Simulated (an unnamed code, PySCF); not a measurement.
Molecule: propyne, C3H4, net charge 0, singlet state. SMILES: C#CC
Geometry: optimised at B3LYP-D3(BJ)/def2-TZVP (unnamed code).

Wanted: enthalpy of formation at 298 K, in kcal/mol. Set-up: 6-31G* and kin with 6d, 5d where marked; UHF or UKS for open shells; dispersion terms only where a functional's name holds one; spin-orbit terms left out; non-relativistic. First-principles rows: single points at B3LYP-D3(BJ) geometries (unnamed code), with unscaled harmonic terms from B3LYP/6-31G* at its own minima, enthalpies of formation by atomisation with measured atoms.

```tsv
species	coefficient	E at B3LYP/6-31G* (unnamed code), Eh	E at M06-2X/def2-TZVPD (PySCF), Eh	H(298 K) - E, kcal/mol
C#CC	+1	-116.65305	-116.64282	38.06
C atom	-3	-37.84628	-37.84258	-
H atom	-4	-0.50027	-0.49815	-
```

The atoms take no thermal term, since their enthalpies of formation at 0 K are used: the result is the sum of coefficient times E, plus the molecule's thermal term, plus number times (enthalpy of formation minus H(298) - H(0)) over the atoms. Measured values of the atoms (G2/97 table in ASE), kcal/mol:

| atom | number | enthalpy of formation of the gas at 0 K | H(298) - H(0) of the element's standard state |
|---|---|---|---|
| C | 3 | 169.98 | 0.25 |
| H | 4 | 51.63 | 1.01 |

Measured values: Active Thermochemical Tables 1.112 (ions: stationary electron), as tabulated in the package chemicals; they hold spin-orbit and core effects, anharmonicity.  Value to compare with, the measured value: 44.4 kcal/mol. 1 Eh = 627.5095 kcal/mol.

Question: Work the quantity out at each level, and compare with the measured value.

Answer: 
- B3LYP/6-31G*: the sum of coefficient times E is -1.11313 Eh, or -698.50 kcal/mol; the thermal terms add 38.06; the atoms' measured terms add 711.67. Result: 51.2 kcal/mol. Its error against the measured value is 6.8 kcal/mol.
- M06-2X/def2-TZVPD: the sum of coefficient times E is -1.12248 Eh, or -704.37 kcal/mol; the thermal terms add 38.06; the atoms' measured terms add 711.67. Result: 45.4 kcal/mol. Its error against the measured value is 1.0 kcal/mol.
